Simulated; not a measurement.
# Telling isomers of CH7BN− apart by their spectra

These gas-phase data were calculated for one isomer of CH7BN− at PBE0-D3(BJ)/def2-SVPD (harmonic, unscaled wavenumbers; equilibrium rotational constants with average atomic masses):

- rotational constants: 29.1, 7.862, 6.928 GHz
- all wavenumbers above 1500 cm⁻¹: 3581, 3495, 3054, 3030, 2963, 2211, 2085, 1570

Candidates:

(1) `[BH3-]NC`, a singlet
(2) `[BH3-]CN`, a singlet
(3) `C[BH2-]N`, a singlet

Question: Which structure fits?

Answer: Candidate (3). 2 modes lie between 3250 and 3800 cm⁻¹, one for each N–H bond, while (1) has 1. 3 modes lie between 2750 and 3290 cm⁻¹, one for each C–H bond, while (2) has 2.

The same quantities for all candidates:

```tsv
	rotational constants (GHz)	wavenumbers above 1500 cm⁻¹	E above the lowest, PBE0-D3(BJ)/def2-SVPD (kcal/mol)
(1)	32.5, 8.896, 7.893	3549, 3042, 2964, 2838, 2271, 2247, 2119	12.4
(2)	28.83, 8.405, 7.451	3549, 3481, 3003, 2968, 2264, 2230, 2228, 1624	17.5
(3)	29.1, 7.862, 6.928	3581, 3495, 3054, 3030, 2963, 2211, 2085, 1570	0.0
```

Each candidate is one conformer. Programs: an electronic-structure code.

Time and hardware: 6 timed runs behind this (inputs of 10 atoms) needed 8.1 to 66 s of wall time each (median 38 s), on 2 threads of Arm Neoverse V2. Launch command: `dft run input.yaml --threads 2 --pin off --max-ram 4350MiB --events-out events.jsonl --progress --plain --runs-dir runs`. The hosts were shared, and the program was a development build.
